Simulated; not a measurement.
I need vertical energies of changing the electron count of C3H6ClF, SMILES CC(F)CCl. Use the DFT code, driven from Python. Settings (for the species named): PBE, def2-TZVP basis, multiplicity 1, D4 dispersion.

```json
{"atom": "C", "x (Å)": "-0.9978", "y (Å)": "-0.5655", "z (Å)": "0.5940"}
{"atom": "C", "x (Å)": "0.3108", "y (Å)": "0.1466", "z (Å)": "0.4980"}
{"atom": "F", "x (Å)": "1.1759", "y (Å)": "-0.6526", "z (Å)": "1.1356"}
{"atom": "C", "x (Å)": "0.8906", "y (Å)": "0.3541", "z (Å)": "-0.9289"}
{"atom": "Cl", "x (Å)": "-0.1667", "y (Å)": "1.5017", "z (Å)": "-1.8561"}
{"atom": "H", "x (Å)": "-1.3038", "y (Å)": "-0.6976", "z (Å)": "1.6274"}
{"atom": "H", "x (Å)": "-1.0057", "y (Å)": "-1.4882", "z (Å)": "0.0781"}
{"atom": "H", "x (Å)": "-1.7963", "y (Å)": "0.1131", "z (Å)": "0.1355"}
{"atom": "H", "x (Å)": "0.2998", "y (Å)": "1.1212", "z (Å)": "1.0772"}
{"atom": "H", "x (Å)": "1.8486", "y (Å)": "0.7150", "z (Å)": "-0.8893"}
{"atom": "H", "x (Å)": "0.8100", "y (Å)": "-0.6047", "z (Å)": "-1.4509"}
```

Script `run_ip.py`:
```python
# -*- coding: utf-8 -*-
"""Vertical ionisation energy of C3H6ClF."""

import dft as az


def single_point(molecule, charge=0, unpaired=0):
    calc = (
        molecule.calculation()
        .basis(gaussian="def2-TZVP")
        .functional("pbe", dispersion="d4")
    )
    if charge:
        calc = calc.charge(charge)
    if unpaired:
        calc = calc.spin("collinear", total=unpaired)
    return calc.run().report["free_energy_ev"]

GEOMETRY = """
C    -0.99780   -0.56550    0.59400
C     0.31080    0.14660    0.49800
F     1.17590   -0.65260    1.13560
C     0.89060    0.35410   -0.92890
Cl   -0.16670    1.50170   -1.85610
H    -1.30380   -0.69760    1.62740
H    -1.00570   -1.48820    0.07810
H    -1.79630    0.11310    0.13550
H     0.29980    1.12120    1.07720
H     1.84860    0.71500   -0.88930
H     0.81000   -0.60470   -1.45090
"""

geometry = az.Crystal.molecule()
for line in GEOMETRY.strip().splitlines():
    symbol, *xyz = line.split()
    geometry = geometry.atom(symbol, [float(v) for v in xyz])

# delta-SCF style differences, no relaxation
parent = single_point(geometry, 0, 0)
cation = single_point(geometry, 1, 1)
print(f"E(N)   = {parent:.5f} eV")
print(f"E(N-1) = {cation:.5f} eV  (1 unpaired)")
print(f"vertical ionisation energy {cation - parent:.3f} eV")
```

```console
$ python run_ip.py
E(N)   = -18439.10569 eV
E(N-1) = -18428.72841 eV  (1 unpaired)
vertical ionisation energy 10.377 eV
```

At this unrelaxed geometry removing an electron costs 10.38 eV.

Reading the output:
- Total energies depend on the basis set; only differences at equal settings carry meaning.
- The geometry is a force-field or estimated start, not a minimum of this method, and the basis set is short of its limit. All parts are taken at fixed geometry, without zero-point energy. At an unrelaxed start these energies can be a whole eV from those at the minimum, and a small affinity can change sign.
- The whole script took 38 s on 1 thread of Arm Neoverse V2 (shared host), peak memory 0.62 GiB.
